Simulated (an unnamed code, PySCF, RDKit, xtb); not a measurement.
# Which structure has the formula CH5AlB?, part 2 of 2

Given the formula CH5AlB (odd number of electrons) and nothing else, which arrangement of the atoms is the most stable in the gas at 298.15 K, and what are its properties?

xtb, the unnamed code and PySCF; isolated molecules. The steps go on from the part before.

## 10. c141a at MP2/def2-TZVPP

input.yaml reads:

```yaml
crystal:
  periodic: [false, false, false]
  atoms:
    - {symbol: C, position_ang: [1.068256, 1.640907, -0.141903]}
    - {symbol: Al, position_ang: [-0.282288, 1.549830, -1.624950]}
    - {symbol: B, position_ang: [0.237617, 2.487203, 0.809048]}
    - {symbol: H, position_ang: [0.262365, 3.698516, 0.742257]}
    - {symbol: H, position_ang: [-0.540830, 1.967453, 1.581237]}
    - {symbol: H, position_ang: [1.251522, 0.582703, 0.106495]}
    - {symbol: H, position_ang: [1.951113, 2.091366, -0.624430]}
    - {symbol: H, position_ang: [-1.714576, 2.267769, -1.525945]}
basis:
  gaussian:
    orbitals: def2-TZVPP
magnetization:
  spin_polarized: true
  initial_magnetization: 1
correlation:
  method: mp2
  frozen_orbitals: {H: 0, C: 1, Al: 5, B: 1}
```

Run with:

```bash
$ dft run input.yaml --threads 1 --pin off --max-ram 2610MiB --events-out events.jsonl --progress --plain --runs-dir runs
```

Output:

```text
Warning: RAYON_NUM_THREADS=1 ignored (pool sized by the plan → 1); use --threads N
Functional definition: HF
  name "HF"
  exchange = exact_x
  correlation = 0
1008 factors; integrals over basis functions are off by at most 1.1e-3 eV
mean field evaluation 1: about -8359.6886 eV, gradient 2.3e1 eV
mean field evaluation 2: about -8359.6907 eV, gradient 2.3e1 eV
mean field evaluation 4: about -8363.5253 eV, gradient 2.8e0 eV
mean field evaluation 8: about -8363.6995 eV, gradient 1.8e-1 eV
mean field -8363.70098082 eV, -307.3603419251 hartree, gradient 4.8e-6 eV, S^2 0.755965; 0 other end points of the search recorded, 0 dependent functions left out
7 core orbitals not correlated: weight in the atoms' cores, before any rotation towards them, 1.000 or more for the frozen orbitals, at most 0.000 for the correlated occupied ones
reference -8363.70098082 eV, -307.3603419251 hartree; 8, 7 occupied and 159, 160 virtual orbitals, 1008 factors
second order -9.30026156 eV of doubles, -0.00000000 eV of singles
Total energy: -8373.00124238 eV, -307.7021202333 hartree
```

Wall time 5.1 s (1 thread of Intel Xeon at 2.70GHz, shared host).

## 11. c936b at CCSD(T)/def2-SVP

input.yaml reads:

```yaml
basis:
  gaussian:
    orbitals: def2-SVP
crystal:
  periodic: [false, false, false]
  atoms:
    - {symbol: C, position_ang: [0.414747, 1.637265, 0.363851]}
    - {symbol: Al, position_ang: [-0.853849, 2.086720, -1.139922]}
    - {symbol: B, position_ang: [1.400663, 2.748734, 0.074533]}
    - {symbol: H, position_ang: [0.676771, 0.591846, 0.127247]}
    - {symbol: H, position_ang: [-0.250687, 1.704873, 1.241480]}
    - {symbol: H, position_ang: [1.246569, 3.854594, 0.550611]}
    - {symbol: H, position_ang: [2.304262, 2.585643, -0.719387]}
    - {symbol: H, position_ang: [-2.128840, 1.114306, -1.243436]}
magnetization:
  spin_polarized: true
  initial_magnetization: 1
correlation:
  method: ccsd_t
  frozen_orbitals: {H: 0, C: 1, Al: 5, B: 1}
scf:
  omitted_lower_state_checks: [cluster_reference]
```

Run with:

```bash
$ dft run input.yaml --threads 1 --pin off --max-ram 2610MiB --events-out events.jsonl --progress --plain --runs-dir runs
```

Output, shortened:

```text
Warning: RAYON_NUM_THREADS=1 ignored (pool sized by the plan → 1); use --threads N
[... 2 set-up lines as earlier in the session ...]
[...]
711 factors; integrals over basis functions are off by at most 9.9e-4 eV
[...]
mean field -8359.41781884 eV, -307.2029386256 hartree, gradient 4.0e-6 eV, S^2 0.755684; 0 other end points of the search recorded, 0 dependent functions left out
7 core orbitals not correlated: weight in the atoms' cores, before any rotation towards them, 1.000 or more for the frozen orbitals, at most 0.000 for the correlated occupied ones
reference -8359.41781884 eV, -307.2029386256 hartree; 8, 7 occupied and 56, 57 virtual orbitals, 711 factors
second order -7.59015877 eV of doubles, -0.00000000 eV of singles
cycle   1  -8.37002941 eV  change   -7.8e-1 eV  update   7.2e-2
[...]
cycle  10  -8.71402942 eV  change    1.3e-6 eV  update   1.2e-5
perturbative correction -0.26078742 eV, -0.0095837609 hartree
Total energy: -8368.39263569 eV, -307.5327570612 hartree
Checks for a lower state left out: cluster_reference
```

It took 8.4 s on 1 thread of Intel Xeon at 2.70GHz, shared host.

## 12. Putting it together

Energies in kcal/mol from c141a; G adds the thermal terms to the CCSD(T)/def2-SVP + MP2/def2-TZVPP - MP2/def2-SVP energy.

```
label          SMILES     spin  PBE0-D3(BJ)/def2-SVP  HF/def2-SVP  MP2/def2-SVP  CCSD(T)/def2-SVP + MP2/def2-TZVPP - MP2/def2-SVP    G  share at equilibrium     T1
c141a     B[CH2][AlH]  doublet                   0.0          0.0           0.0                                               0.0  0.0                68.1 %  0.016
c936b     B[CH2][AlH]  doublet                   1.4          1.0           1.1                                               1.2  0.4                31.9 %  0.013
c687b  [BH2][Al][CH3]  doublet                   6.8         15.1          11.6                                               8.7  7.2               < 0.1 %  0.015
```

Lowest found: c141a, `B[CH2][AlH]`, a doublet of point group Cs. Bond lengths: C1–Al2 2.008 Å, C1–B3 1.520 Å, B3–H4 1.213 Å, B3–H5 1.213 Å, C1–H6 1.102 Å, C1–H7 1.102 Å, Al2–H8 1.605 Å. Angles: Al2–C1–B3 96.9°, C1–Al2–H8 122.3°, Al2–C1–H6 103.6°, Al2–C1–H7 103.5°, B3–C1–H6 119.0°, B3–C1–H7 118.9°, C1–B3–H4 120.7°, C1–B3–H5 120.7°, H6–C1–H7 111.0°, H4–B3–H5 118.4°.

```xyz
8

C     1.0683    1.6409   -0.1419
Al   -0.2823    1.5498   -1.6249
B     0.2376    2.4872    0.8090
H     0.2624    3.6985    0.7423
H    -0.5408    1.9675    1.5812
H     1.2515    0.5827    0.1065
H     1.9511    2.0914   -0.6244
H    -1.7146    2.2678   -1.5259
```

## 13. Density, orbitals and dipole (PBE0/def2-TZVPD)

input.yaml reads:

```yaml
crystal:
  periodic: [false, false, false]
  atoms:
    - {symbol: C, position_ang: [1.068256, 1.640907, -0.141903]}
    - {symbol: Al, position_ang: [-0.282288, 1.549830, -1.624950]}
    - {symbol: B, position_ang: [0.237617, 2.487203, 0.809048]}
    - {symbol: H, position_ang: [0.262365, 3.698516, 0.742257]}
    - {symbol: H, position_ang: [-0.540830, 1.967453, 1.581237]}
    - {symbol: H, position_ang: [1.251522, 0.582703, 0.106495]}
    - {symbol: H, position_ang: [1.951113, 2.091366, -0.624430]}
    - {symbol: H, position_ang: [-1.714576, 2.267769, -1.525945]}
basis:
  gaussian: {orbitals: def2-TZVPD}
magnetization: {spin_polarized: true, initial_magnetization: 1}
hamiltonian: {xc: {name: PBE0}}
output: {forces: true, orbitals: {seedname: orbitals}}
```

Run with:

```bash
$ dft run input.yaml --threads 1 --pin off --max-ram 2610MiB --events-out events.jsonl --progress --plain --runs-dir runs
```

Output, shortened:

```text
Warning: RAYON_NUM_THREADS=1 ignored (pool sized by the plan → 1); use --threads N
[... 2 set-up lines as earlier in the session ...]
[...]
888 factors; their error is unknown
[...]
mean field -8385.26585011 eV, -308.1528362542 hartree, gradient 2.1e-5 eV, S^2 0.753616; 0 other end points of the search recorded, 0 dependent functions left out
[...]
reference -8385.26588972 eV, -308.1528377100 hartree; 15, 14 occupied and 147, 148 virtual orbitals, 888 factors
Total energy: -8385.26588972 eV, -308.1528377100 hartree
Atom 0 at     1.068256     1.640907    -0.141903 Å, force     0.119885    -0.004738     0.104604 eV/Å
Atom 1 at    -0.282288     1.549830    -1.624950 Å, force    -0.006335     0.020640     0.035583 eV/Å
Atom 2 at     0.237617     2.487203     0.809048 Å, force    -0.072180     0.035923     0.005098 eV/Å
Atom 3 at     0.262365     3.698516     0.742257 Å, force    -0.001849    -0.288470     0.011358 eV/Å
Atom 4 at    -0.540830     1.967453     1.581237 Å, force     0.186566     0.118188    -0.185905 eV/Å
Atom 5 at     1.251522     0.582703     0.106495 Å, force    -0.045397     0.264681    -0.084042 eV/Å
Atom 6 at     1.951113     2.091366    -0.624430 Å, force    -0.226910    -0.127835     0.105808 eV/Å
Atom 7 at    -1.714576     2.267769    -1.525945 Å, force     0.046220    -0.018389     0.007497 eV/Å
Dipole moment:     0.149657    -0.213587    -0.296954 e Å
```

Wall time 8.1 s (1 thread of Intel Xeon at 2.70GHz, shared host).

## 14. Frequencies after a tight-binding relaxation (GFN2-xTB)

start.xyz reads:

```xyz
8
c141a
C      1.068256     1.640907    -0.141903
Al    -0.282288     1.549830    -1.624950
B      0.237617     2.487203     0.809048
H      0.262365     3.698516     0.742257
H     -0.540830     1.967453     1.581237
H      1.251522     0.582703     0.106495
H      1.951113     2.091366    -0.624430
H     -1.714576     2.267769    -1.525945
```

Run with:

```bash
$ xtb start.xyz --gfn 2 --ohess tight --uhf 1
```

Output, shortened:

```text
* xtb version 6.7.1
[...]
          :  # basis functions                  23          :
[...]
          :  # electrons                        15          :
[...]
          :  Hamiltonian                  GFN2-xTB          :
[...]
          :  net charge                          0          :
          :  unpaired electrons                  1          :
[...]
   *** convergence criteria satisfied after 16 iterations ***
[...]
   *** GEOMETRY OPTIMIZATION CONVERGED AFTER 12 ITERATIONS ***
[...]
   *** convergence criteria satisfied after 3 iterations ***
[...]
         ::                     SUMMARY                     ::
         :::::::::::::::::::::::::::::::::::::::::::::::::::::
         :: total energy              -6.895347941768 Eh    ::
         :: gradient norm              0.000075016371 Eh/a0 ::
         :: HOMO-LUMO gap              2.123284759334 eV    ::
         ::.................................................::
         :: SCC energy                -6.977097665285 Eh    ::
         :: -> isotropic ES            0.034474365619 Eh    ::
         :: -> anisotropic ES          0.005977428308 Eh    ::
         :: -> anisotropic XC         -0.001864662331 Eh    ::
         :: -> dispersion             -0.003619532515 Eh    ::
         :: repulsion energy           0.081749723517 Eh    ::
         :: add. restraining           0.000000000000 Eh    ::
         :: total charge               0.000000000000 e     ::
         :::::::::::::::::::::::::::::::::::::::::::::::::::::
[...]
         8        1.0000           -0.2951865              -8.0324 (HOMO)
         9                         -0.2171573              -5.9092 (LUMO)
[...]
     #   Z          covCN         q      C6AA      α(0)
     1   6 C        3.577    -0.225    25.886     7.391
     2  13 Al       1.711     0.301   191.005    33.805
     3   5 B        2.792     0.216    18.055     7.102
     4   1 H        0.938    -0.113     6.021     3.836
     5   1 H        0.938    -0.113     6.021     3.836
     6   1 H        0.924     0.060     2.203     2.321
     7   1 H        0.924     0.060     2.203     2.321
     8   1 H        0.868    -0.186     9.849     4.915
[...]
          | TOTAL ENERGY               -6.895347941771 Eh   |
          | TOTAL ENTHALPY             -6.839638089741 Eh   |
          | TOTAL FREE ENERGY          -6.874150027318 Eh   |
          | GRADIENT NORM               0.000074973204 Eh/α |
[...]
```

## 15. Electronic excitations (TD-CAM-B3LYP/def2-SVPD)

mol.xyz reads:

```xyz
8

C      1.068256     1.640907    -0.141903
Al    -0.282288     1.549830    -1.624950
B      0.237617     2.487203     0.809048
H      0.262365     3.698516     0.742257
H     -0.540830     1.967453     1.581237
H      1.251522     0.582703     0.106495
H      1.951113     2.091366    -0.624430
H     -1.714576     2.267769    -1.525945
```

calc.py reads:

```python
from pyscf import gto, dft, tdscf

mol = gto.M(
    atom='mol.xyz',
    basis='def2-svpd',
    max_memory=1860,
    verbose=3,
    spin=1,
)

calc0 = dft.UKS(mol, xc='cam-b3lyp')
calc0 = calc0.density_fit(auxbasis='def2-universal-jkfit')
calc0.grids.level = 2
calc0.max_cycle = 100
calc0.kernel()
if not calc0.converged:
    calc0 = calc0.newton().run(calc0.mo_coeff, calc0.mo_occ)

e_final = calc0.e_tot
print(f'total energy: {e_final:.8f} hartree')

td = calc0.TDA()
td.nstates = 5
td.kernel()
td.analyze()
roots = td.e * 27.211386
osc = td.oscillator_strength()
print('state   eV      nm      f')
for i, (w, f) in enumerate(zip(roots, osc), 1):
    print('%3d %9.4f %8.1f %9.5f' % (i, w, 1239.842 / w, f))
```

Run with:

```bash
$ OMP_NUM_THREADS=1 python calc.py
```

Output:

```text
WARN: HOMO -0.147667117463668 >= LUMO -0.147667117463668

converged SCF energy = -308.15961568128  <S^2> = 0.75371688  2S+1 = 2.0037134
total energy: -308.15961568 hartree
Excitation energies (eV)
[2.13565395 3.89666676 4.28185753 4.88021898 4.90315693]

** Excitation energies and oscillator strengths **
state   eV      nm      f
  1    2.1357    580.5   0.02423
  2    3.8967    318.2   0.00676
  3    4.2819    289.6   0.16252
  4    4.8802    254.1   0.00001
  5    4.9032    252.9   0.10704
```

The roots found:

```
excited state  energy (eV)  strength
            1        2.136    0.0242
            2        3.897    0.0068
            3        4.282    0.1625
            4        4.880    0.0000
            5        4.903    0.1070
```

## 16. The cation at the same geometry (PBE0/def2-TZVPD)

Edit input.yaml of step 13 so:

```diff
@@ -1 +1,3 @@
+basis:
+  gaussian: {orbitals: def2-TZVPD}
 crystal:
@@ -11,6 +13,3 @@
     - {symbol: H, position_ang: [-1.714576, 2.267769, -1.525945]}
-basis:
-  gaussian: {orbitals: def2-TZVPD}
-magnetization: {spin_polarized: true, initial_magnetization: 1}
 hamiltonian: {xc: {name: PBE0}}
-output: {forces: true, orbitals: {seedname: orbitals}}
+total_charge: 1
```

Run with:

```bash
$ dft run input.yaml --threads 1 --pin off --max-ram 2610MiB --events-out events.jsonl --progress --plain --runs-dir runs
```

Output:

```text
Warning: RAYON_NUM_THREADS=1 ignored (pool sized by the plan → 1); use --threads N
[... 2 set-up lines as earlier in the session ...]
  parameter a = 0.25
  parameter kappa = 0.804
  parameter beta = 0.06672455060314922
  exchange = (1 - a)*pbe_x(kappa = kappa, mu = beta*pi^2/3) + a*exact_x
  correlation = pbe_c(beta = beta)
888 factors; their error is unknown
mean field evaluation 1: about -8362.2538 eV, gradient 7.7e1 eV
mean field evaluation 2: about -8302.0292 eV, gradient 1.3e2 eV
mean field evaluation 4: about -8377.2967 eV, gradient 7.5e0 eV
mean field evaluation 8: about -8377.4526 eV, gradient 2.1e-1 eV
mean field evaluation 16: about -8377.4530 eV, gradient 4.3e-5 eV
mean field -8377.45304582 eV, -307.8657209921 hartree, gradient 4.3e-5 eV, S^2 0.000000; 0 other end points of the search recorded, 0 dependent functions left out
reference -8377.45307863 eV, -307.8657221981 hartree; 14, 14 occupied and 148, 148 virtual orbitals, 888 factors
Total energy: -8377.45307863 eV, -307.8657221981 hartree
```

Run time: 3.6 s. Hardware: 1 thread of Intel Xeon at 2.70GHz, shared host.

Difference from the parent: 7.81 eV. Only this spin of the product was run; a higher spin can lie lower.

## 17. The anion at the same geometry (PBE0/def2-TZVPD)

Edit input.yaml of step 16 so:

```diff
@@ -1,3 +1 @@
-basis:
-  gaussian: {orbitals: def2-TZVPD}
 crystal:
@@ -13,3 +11,9 @@
     - {symbol: H, position_ang: [-1.714576, 2.267769, -1.525945]}
-hamiltonian: {xc: {name: PBE0}}
-total_charge: 1
+basis:
+  gaussian:
+    orbitals: def2-TZVPD
+scf:
+  lower_state_search: off
+hamiltonian:
+  xc: pbe0
+total_charge: -1
```

Run with:

```bash
$ dft run input.yaml --threads 1 --pin off --max-ram 2610MiB --events-out events.jsonl --progress --plain --runs-dir runs
```

Output, shortened:

```text
Warning: RAYON_NUM_THREADS=1 ignored (pool sized by the plan → 1); use --threads N
[... 2 set-up lines as earlier in the session ...]
[...]
888 factors; their error is unknown
[...]
mean field -8386.36751963 eV, -308.1933218622 hartree, gradient 7.4e-7 eV, S^2 0.000000; 0 other end points of the search recorded, 0 dependent functions left out
reference -8386.36756218 eV, -308.1933234259 hartree; 15, 15 occupied and 147, 147 virtual orbitals, 888 factors
Total energy: -8386.36756218 eV, -308.1933234259 hartree
Checks for a lower state left out: stability, starts, cluster_reference, orbital_swaps, neighbouring_geometries, increment
```

Run time: 2.5 s. Hardware: 1 thread of Intel Xeon at 2.70GHz, shared host.

Parent less the species with the added electron: 1.10 eV.

## 18. The quartet at the same geometry (PBE0/def2-TZVPD)

input.yaml reads:

```yaml
crystal:
  periodic: [false, false, false]
  atoms:
    - symbol: C
      position_ang: [1.068256, 1.640907, -0.141903]
    - symbol: Al
      position_ang: [-0.282288, 1.549830, -1.624950]
    - symbol: B
      position_ang: [0.237617, 2.487203, 0.809048]
    - symbol: H
      position_ang: [0.262365, 3.698516, 0.742257]
    - symbol: H
      position_ang: [-0.540830, 1.967453, 1.581237]
    - symbol: H
      position_ang: [1.251522, 0.582703, 0.106495]
    - symbol: H
      position_ang: [1.951113, 2.091366, -0.624430]
    - symbol: H
      position_ang: [-1.714576, 2.267769, -1.525945]
basis:
  gaussian:
    orbitals: def2-TZVPD
magnetization:
  spin_polarized: true
  initial_magnetization: 3
hamiltonian:
  xc: {name: PBE0}
```

Run with:

```bash
$ dft run input.yaml --threads 1 --pin off --max-ram 2610MiB --events-out events.jsonl --progress --plain --runs-dir runs
```

Output, shortened:

```text
Warning: RAYON_NUM_THREADS=1 ignored (pool sized by the plan → 1); use --threads N
[... 7 set-up lines as earlier in the session ...]
888 factors; their error is unknown
mean field evaluation 1: about -8367.4576 eV, gradient 4.4e1 eV
mean field evaluation 2: about -8291.4341 eV, gradient 1.0e2 eV
mean field evaluation 4: about -8371.7477 eV, gradient 2.7e1 eV
mean field evaluation 8: about -8380.8692 eV, gradient 1.0e0 eV
mean field evaluation 16: about -8380.8836 eV, gradient 1.3e-2 eV
mean field evaluation 32: about -8380.6530 eV, gradient 2.5e0 eV
mean field -8380.88359430 eV, -307.9917913238 hartree, gradient 3.2e-5 eV, S^2 3.758075; 4 other end points of the search recorded, 0 dependent functions left out
reference -8380.88363278 eV, -307.9917927378 hartree; 16, 13 occupied and 146, 149 virtual orbitals, 888 factors
Total energy: -8380.88363278 eV, -307.9917927378 hartree
```

Run time: 10 s. Hardware: 1 thread of Intel Xeon at 2.70GHz, shared host.

It lies 4.38 eV above the doublet.

## 19. Stability of the SCF solution (PBE0/def2-SVP)

job.py reads:

```python
from pyscf import gto, dft

system = gto.M(
    atom=[
    ('C', (1.068256, 1.640907, -0.141903)),
    ('Al', (-0.282288, 1.549830, -1.624950)),
    ('B', (0.237617, 2.487203, 0.809048)),
    ('H', (0.262365, 3.698516, 0.742257)),
    ('H', (-0.540830, 1.967453, 1.581237)),
    ('H', (1.251522, 0.582703, 0.106495)),
    ('H', (1.951113, 2.091366, -0.624430)),
    ('H', (-1.714576, 2.267769, -1.525945)),
],
    basis='def2-svp',
    spin=1,
    max_memory=1860,
    verbose=3,
)

myscf = dft.UKS(system)
myscf.xc = 'pbe0'
myscf = myscf.density_fit(auxbasis='def2-universal-jkfit')
myscf.max_cycle = 100
myscf.grids.level = 3
myscf.kernel()
if not myscf.converged:
    myscf = myscf.newton().run(myscf.mo_coeff, myscf.mo_occ)

e_tot = myscf.e_tot
print(f'total energy: {e_tot:.8f} hartree')
mo_i, mo_e, stable_i, stable_e = myscf.stability(internal=True, external=True, return_status=True)
print('stable: internal', stable_i, 'external', stable_e)
```

Run with:

```bash
$ OMP_NUM_THREADS=1 python job.py
```

Output:

```text
WARN: HOMO -0.161666452820319 >= LUMO -0.161666452820319

converged SCF energy = -307.996684851435  <S^2> = 0.75294656  2S+1 = 2.0029444
total energy: -307.99668485 hartree
<class 'pyscf.df.df_jk.DFUKS'> wavefunction is stable in the internal stability analysis
<class 'pyscf.df.df_jk.DFUKS'> wavefunction is stable in the real -> complex stability analysis
<class 'pyscf.df.df_jk.DFUKS'> wavefunction has an UHF/UKS -> GHF/GKS instability
stable: internal True external False
```

The stability test raises a flag; for an open shell a flag towards a general spinor solution can be the free rotation of the spin.

## 20. Results

What follows sums up all 2 parts.

```
                                                       quantity                                                                     value
                                         lowest structure found                                                  B[CH2][AlH], doublet, Cs
                                                  next finalist                            B[CH2][AlH], doublet, 0.4 kcal/mol higher in G
                      share at equilibrium, among the finalists                                                                    68.1 %
                                                         funnel  38 starts, 12 minima at GFN2-xTB, 10 screening runs, 6 relaxed, 3 ranked
harmonic wavenumbers, lowest and highest (PBE0-D3(BJ)/def2-SVP)                                                         155 and 3152 cm⁻¹
                            rotational constants, same geometry                                               0.7292, 0.2187, 0.1822 cm⁻¹
                                dipole moment (PBE0/def2-TZVPD)                                                                    1.90 D
           HOMO energy (highest over α and β) (PBE0/def2-TZVPD)                                                                  -5.76 eV
            LUMO energy (lowest over α and β) (PBE0/def2-TZVPD)                                                                  -2.64 eV
                     lowest excitation (TD-CAM-B3LYP/def2-SVPD)                                                       2.14 eV (f = 0.024)
                   strongest of the states computed, same level                                                       4.28 eV (f = 0.163)
             vertical ionisation energy (to the singlet cation)                                                                   7.81 eV
                                     vertical electron affinity                                                                   1.10 eV
                                  vertical quartet less doublet                                                                  +4.38 eV
```

In words: The search ends on `B[CH2][AlH]`. The next finalist is drawn with the same bonds. At 0.4 kcal/mol the two aren't resolved. PBE0-D3(BJ)/def2-SVP, HF/def2-SVP and MP2/def2-SVP already put its bonding pattern lowest among the structures in one piece. The stability test raises a flag; for an open shell a flag towards a general spinor solution can be the free rotation of the spin. Lowest found is not proven lowest: the search is finite, and each finalist counts with one conformer. Patterns outside the rules of the enumeration were met only by chance.
